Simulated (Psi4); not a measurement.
# C3H6O3 (1,3,5-trioxane): wB97X-V/def2-SVP

Aim: the energy change on altering one bond length of C3H6O3 (1,3,5-trioxane) at wB97X-V/def2-SVP, from 2 runs. 

The calculation is run with Psi4 1.11.

1 further run of the same task is left out (set aside as unsound or not needed).

## 1. The molecule

C3H6O3: 12 atoms, total charge 0, spin state singlet. As SMILES, `C1OCOCO1`. The coordinates come from a PBE0-D4/def2-TZVP relaxation. The six-membered ring is boat-like, not the chair, which as a rule lies lower.

Bond lengths: C1–O2 1.406 Å, O2–C3 1.406 Å, C3–O4 1.398 Å, O4–C5 1.404 Å, C1–O6 1.398 Å, C5–O6 1.404 Å, C1–H7 1.100 Å, C1–H8 1.090 Å, C3–H9 1.090 Å, C3–H10 1.100 Å, C5–H11 1.097 Å, C5–H12 1.097 Å. Some angles: C1–O2–C3 110.4°, O2–C1–O6 110.7°, O2–C3–O4 110.7°, C3–O4–C5 110.4°, O4–C5–O6 110.9°, C1–O6–C5 110.4°, O2–C1–H7 109.9°, O2–C1–H8 108.0°, O6–C1–H7 110.3°, O6–C1–H8 107.8°.

## 2. The energy at wB97X-V/def2-SVP

Contents of c3h6o3_ase.py:

```python
import numpy as np
from ase.calculators.psi4 import Psi4
from ase import Atoms

a = Atoms(['C', 'O', 'C', 'O', 'C', 'O', 'H', 'H', 'H', 'H', 'H', 'H'], positions=[
    [-0.908600, -0.603100, 0.776800],
    [0.282700, -0.252400, 1.436900],
    [1.174400, 0.367100, 0.543000],
    [1.015900, -0.147200, -0.747600],
    [-0.237900, 0.214400, -1.266900],
    [-1.194600, 0.309800, -0.243100],
    [-0.823100, -1.619600, 0.365200],
    [-1.720800, -0.556600, 1.501700],
    [2.189000, 0.139800, 0.869000],
    [1.009000, 1.454600, 0.542700],
    [-0.501500, -0.561900, -1.995500],
    [-0.207400, 1.199600, -1.748200],
])
calc = Psi4(atoms=a, method='wb97x-v', basis='def2-SVP', memory='1600MB', num_threads=1, charge=0, multiplicity=1, label='calc', reference='rks')
calc.psi4.set_options({'puream': True, 'e_convergence': 1e-09, 'd_convergence': 1e-08, 'scf_type': 'pk', 'dft_radial_points': 99, 'dft_spherical_points': 590})
a.calc = calc

print(f'energy: {a.get_potential_energy():.6f} eV')
```

The run is started by

```sh
python c3h6o3_ase.py
```

calc.dat:

```text
[...]
  Running in c1 symmetry.
[...]
  Nuclear repulsion =  272.881803250496944
[...]
  Multiplicity = 1
[...]
  Nalpha       = 24
  Nbeta        = 24
[...]
    Number of basis functions: 114
[...]
   @RKS iter   1:  -343.08680875200076   -2.73484e-01   4.59171e-03 DIIS/ADIIS
[...]
   @RKS iter  11:  -343.20269762968030   -3.86535e-12   7.81442e-09 DIIS
[...]
    Orbital Energies [Eh]
    ---------------------
    Doubly Occupied:
       1A    -19.242559     2A    -19.242513     3A    -19.226710
       4A    -10.389469     5A    -10.383654     6A    -10.383633
       7A     -1.253638     8A     -1.149075     9A     -1.141865
      10A     -0.847736    11A     -0.844358    12A     -0.695199
      13A     -0.669875    14A     -0.665372    15A     -0.641433
      16A     -0.566350    17A     -0.566060    18A     -0.537811
      19A     -0.513517    20A     -0.480102    21A     -0.461465
      22A     -0.407489    23A     -0.382724    24A     -0.365099
[...]
  @RKS Final Energy:  -343.20269762968030
   => Energetics <=
    Nuclear Repulsion Energy =            272.8818032504969437
    One-Electron Energy =               -1009.3907049880086788
    Two-Electron Energy =                 424.1211208192667641
    DFT Exchange-Correlation Energy =     -31.0010778550291164
    Empirical Dispersion Energy =           0.0000000000000000
    VV10 Nonlocal Energy =                  0.1861611435937063
    Total Energy =                       -343.2026976296803014
[...]
 Multipole Moments:
 ------------------------------------------------------------------------------------
     Multipole            Electronic (a.u.)      Nuclear  (a.u.)        Total (a.u.)
 ------------------------------------------------------------------------------------
 L = 1.  Multiply by 2.5417464519 to convert [e a0] to [Debye]
 Dipole X            :          0.1135551           -0.1725782           -0.0590231
 Dipole Y            :         -0.1017025            0.1546465            0.0529440
 Dipole Z            :          0.5858797           -0.8913038           -0.3054240
 Magnitude           :                                                    0.3155481
[...]
```

Standard output:

```text
energy: -9339.021090 eV
```

Wall time 4.5 min (1 thread of Intel Xeon at 2.70GHz, shared host); peak memory 0.88 GiB.

## 3. The distorted shape

Contents of job.dat:

```
memory 1.6 GB

molecule mol {
  0 1
  C     -1.011200     0.616703     1.270721
  O      0.180100     0.967403     1.930821
  C      1.071800     1.586903     1.036921
  O      0.913300     1.072603    -0.253679
  C     -0.340500     1.434203    -0.772979
  O     -1.297200     1.529603     0.250821
  H     -0.823100    -1.619600     0.365200
  H     -1.823400     0.663203     1.995621
  H      2.086400     1.359603     1.362921
  H      0.906400     2.674403     1.036621
  H     -0.604100     0.657903    -1.501579
  H     -0.310000     2.419403    -1.254279
  symmetry c1
}

set basis def2-SVP
set reference rks
set puream true
set e_convergence 1e-09
set d_convergence 1e-08
set scf_type pk
set dft_radial_points 99
set dft_spherical_points 590

result, w = energy('wb97x-v', return_wfn=True)
```

The run is started by

```sh
psi4 job.dat job.out -n 1
```

job.out:

```text
[...]
  Running in c1 symmetry.
[...]
  Nuclear repulsion =  268.714134046145773
[...]
  Multiplicity = 1
[...]
  Nalpha       = 24
  Nbeta        = 24
[...]
    Number of basis functions: 114
[...]
   @RKS iter   1:  -342.90698165753145   -4.54283e-01   4.55414e-03 ADIIS/DIIS
[...]
   @RKS iter  13:  -343.03464913241004   -1.37561e-11   8.20986e-09 DIIS
[...]
    Orbital Energies [Eh]
    ---------------------
    Doubly Occupied:
       1A    -19.288687     2A    -19.279114     3A    -19.259292
       4A    -10.452110     5A    -10.406751     6A    -10.406691
       7A     -1.282858     8A     -1.181374     9A     -1.170921
      10A     -0.867293    11A     -0.864629    12A     -0.707885
      13A     -0.697530    14A     -0.676233    15A     -0.644929
      16A     -0.590721    17A     -0.571484    18A     -0.558083
      19A     -0.520126    20A     -0.496849    21A     -0.475164
      22A     -0.424644    23A     -0.404974    24A     -0.307804
[...]
  @RKS Final Energy:  -343.03464913241004
   => Energetics <=
    Nuclear Repulsion Energy =            268.7141340461457730
    One-Electron Energy =                -999.8767542989444337
    Two-Electron Energy =                 418.7591507149427343
    DFT Exchange-Correlation Energy =     -30.8173814645700510
    Empirical Dispersion Energy =           0.0000000000000000
    VV10 Nonlocal Energy =                  0.1862018700159480
    Total Energy =                       -343.0346491324100384
[...]
 Multipole Moments:
 ------------------------------------------------------------------------------------
     Multipole            Electronic (a.u.)      Nuclear  (a.u.)        Total (a.u.)
 ------------------------------------------------------------------------------------
 L = 1.  Multiply by 2.5417464519 to convert [e a0] to [Debye]
 Dipole X            :          0.2297835           -0.0828705            0.1469129
 Dipole Y            :          2.1352126           -0.9118801            1.2233325
 Dipole Z            :          1.2434158           -1.3231603           -0.0797445
 Magnitude           :                                                    1.2347004
[...]
```

It took 5.5 min on 1 thread of Intel Xeon at 2.70GHz, shared host; peak memory 0.87 GiB.

## 4. Outcome

At wB97X-V/def2-SVP:

```
                                                         quantity          value
                                        first shape: total energy  -343.20270 Eh
                                       first shape: dipole moment         0.80 D
                                         first shape: HOMO energy       -9.93 eV
                                         first shape: LUMO energy        4.11 eV
                                       first shape: HOMO–LUMO gap       14.04 eV
                                    distorted shape: total energy  -343.03465 Eh
                                   distorted shape: dipole moment         3.14 D
                                     distorted shape: HOMO energy       -8.38 eV
                                     distorted shape: LUMO energy       -0.44 eV
                                   distorted shape: HOMO–LUMO gap        7.94 eV
energy change with the C1–H7 bond stretched from 1.100 to 2.420 Å       4.573 eV
```

What this shows: With the C1–H7 bond stretched from 1.100 to 2.420 Å the energy rises by 4.57 eV (105 kcal/mol). The first shape isn't relaxed at this level, so the change isn't measured from a minimum. A restricted reference can't describe the breaking bond well at this length.
